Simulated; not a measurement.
The input, for the program:

```yaml
crystal:
  periodic: [false, false, false]
  atoms:
    - {symbol: F, position_ang: [0.000000, 0.000000, 1.402006]}
    - {symbol: As, position_ang: [0.000000, 0.000000, -0.349279]}
    - {symbol: H, position_ang: [0.000000, 1.613159, -0.231823]}
    - {symbol: H, position_ang: [0.000000, -1.613159, -0.231823]}
basis:
  gaussian: {orbitals: STO-3G}
correlation: {active_space: {window: {electrons: 10, orbitals: 5}, states: [{multiplicity: 1, weights: [1, 0.5]}], root: 1}}
```

```sh
$ dft run in.yaml --threads 1 --pin off --events-out ev --progress --plain --max-ram 2393MiB
```

Output:

```
339 factors; integrals over basis functions are off by at most 5.2e-8 eV
mean field evaluation 1: about -62809.1010 eV, gradient 1.5e1 eV
mean field evaluation 2: about -62809.1466 eV, gradient 1.5e1 eV
mean field evaluation 4: about -62810.5814 eV, gradient 6.2e-1 eV
mean field evaluation 8: about -62810.5830 eV, gradient 3.0e-6 eV
mean field -62810.58302974 eV, -2308.2463518005 hartree, gradient 5.4e-7 eV, S^2 0.000000; 0 other end points of the search recorded, 0 dependent functions left out
reference -62810.58302974 eV, -2308.2463518005 hartree; 22, 22 occupied and 3, 3 virtual orbitals, 339 factors
Error: 2 states are sought, and the space of determinants holds 1 states of this symmetry and spin
```

The run gave no result to rely on (stopped by an error).

Ran on 1 thread of Arm Neoverse V2, shared host: 0.12 s wall, 0.07 GiB peak host memory.
